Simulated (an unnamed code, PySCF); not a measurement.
Molecule: trifluoroacetic acid, C2HF3O2 (charge 0, singlet). SMILES: O=C(O)C(F)(F)F
Coordinates optimised at B3LYP-D3(BJ)/def2-TZVP (unnamed code):
```xyz
8

O      1.5738    -0.8797     0.3925
C      0.9301     0.2182    -0.0117
O      1.4257     1.2579    -0.3227
C     -0.5979    -0.0420    -0.0249
F     -1.0263    -0.3704     1.2030
F     -1.2494     1.0441    -0.4257
F     -0.8926    -1.0508    -0.8583
H      2.5259    -0.6890     0.3912
```
Charge 0, spin multiplicity 1.

PBE beside other levels, property by property. Cores are frozen in the correlated levels unless marked. UHF or UKS for open shells. No spin-orbit coupling. Non-relativistic. Basis-set limits of correlation are two-point, X^-3; Hartree-Fock from the larger set. The bracket is a focal-point correction in the basis named. Rows marked 298 K are enthalpies with B3LYP-D3(BJ) harmonic zero-point and thermal terms. Enthalpies of formation rest on the atoms' values in the G2/97 table (older ones for B and Si), with no core term in the frozen-core levels. Frequencies are from the unnamed code or PySCF. The coupled-cluster column (unnamed code) is a level with limits of its own: RI-MP2/CBS(cc-pVTZ,cc-pVQZ)+[CCSD(T)-MP2]/cc-pVTZ.

| property | r2SCAN/def2-TZVPD (unnamed code) | B2PLYP-D3(BJ)/def2-TZVPD (unnamed code + dftd3) | CCSD(T)/cc-pVTZ (unnamed code) | coupled cluster | measured |
|---|---|---|---|---|---|
| enthalpy of formation at 298 K by atomisation (kcal/mol) | -253.6 | -237.8 | -219.1 | -246.3 | -246.5 |
| C-C bond dissociation enthalpy, 298 K, to O=[C]O + F[C](F)F (kcal/mol) | 83.1 | 86.0 | 90.1 | 92.1 | - |

Measured values: CRC Handbook, as tabulated in the package chemicals; they hold spin-orbit effects, and any other conformers, which all levels lack, and core correlation, which the frozen-core levels lack. This is an older compilation, not checked against later work.

Problem. What does PBE/def2-TZVPD (unnamed code) give for each property, and on which side of the measured value, or else of coupled cluster, does it fall?

Solution. 
- enthalpy of formation at 298 K by atomisation: PBE lies 43.9 kcal/mol below the measured value; PBE gives -290.4 kcal/mol.
- C-C bond dissociation enthalpy, 298 K, to O=[C]O + F[C](F)F: PBE lies 8.9 kcal/mol below coupled cluster; PBE gives 83.2 kcal/mol.
